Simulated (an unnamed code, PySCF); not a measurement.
Species: C6H12, net charge 0, singlet state. 
Coordinates optimised at B3LYP-D3(BJ)/def2-TZVP (unnamed code):
SMILES: CC/C=C\CC
```xyz
18

C      2.7611    -0.2245    -0.0421
C      1.4339     0.0940    -0.7403
C      0.5363     0.9440     0.1078
C     -0.6451     0.6169     0.6274
C     -1.3936    -0.6722     0.4680
C     -2.7115    -0.4876    -0.2933
H      2.5900    -0.8024     0.8679
H      3.4212    -0.8000    -0.6940
H      3.2843     0.6915     0.2411
H      1.6457     0.6272    -1.6736
H      0.9373    -0.8349    -1.0236
H      0.9251     1.9351     0.3297
H     -1.1553     1.3679     1.2260
H     -1.6143    -1.0770     1.4618
H     -0.7802    -1.4188    -0.0380
H     -3.3498     0.2478     0.2014
H     -2.5248    -0.1337    -1.3088
H     -3.2660    -1.4260    -0.3546
```

PBE beside other levels, property by property. Cores are frozen in the correlated levels unless marked. Open shells are spin-unrestricted. Spin-orbit coupling is left out. Non-relativistic. Basis-set limits of correlation are two-point, X^-3; Hartree-Fock from the larger set. The bracket is a focal-point correction in the basis named. Rows marked 298 K are enthalpies with B3LYP-D3(BJ) harmonic zero-point and thermal terms. Enthalpies of formation rest on the atoms' values in the G2/97 table (older ones for B and Si), with no core term in the frozen-core levels. Frequencies are from the unnamed code or PySCF. The coupled-cluster column (unnamed code) is a level with limits of its own: (a) RI-MP2/CBS(cc-pVTZ,cc-pVQZ)+[CCSD(T)-MP2]/cc-pVTZ; (b) CCSD(T)/CBS(cc-pVTZ,cc-pVQZ).

```tsv
property	wB97M-V/def2-TZVPD (unnamed code)	wB97X-V/def2-TZVPD (unnamed code)	CCSD(T)/cc-pVDZ (unnamed code)	coupled cluster	measured
C-H bond dissociation enthalpy, 298 K, to [CH2]C/C=C\CC + H atom (kcal/mol)	101.1	100.8	97.7	102.2 (a)	-
enthalpy of formation at 298 K by atomisation (kcal/mol)	-10.1	-7.8	104.7	-6.5 (b)	-11.4
```

Measured values: CRC Handbook, as tabulated in the package chemicals; they hold spin-orbit effects, and any other conformers, which all levels lack, and core correlation, which the frozen-core levels lack. This is an older compilation, not checked against later work.

### Question
What does PBE/def2-TZVPD (unnamed code) give for each property, and on which side of the measured value, or else of coupled cluster, does it fall?

### Answer

- C-H bond dissociation enthalpy, 298 K, to [CH2]C/C=C\CC + H atom: PBE lies 4.9 kcal/mol below coupled cluster; PBE gives 97.3 kcal/mol.
- enthalpy of formation at 298 K by atomisation: PBE lies 21.7 kcal/mol below the measured value; PBE gives -33.1 kcal/mol.
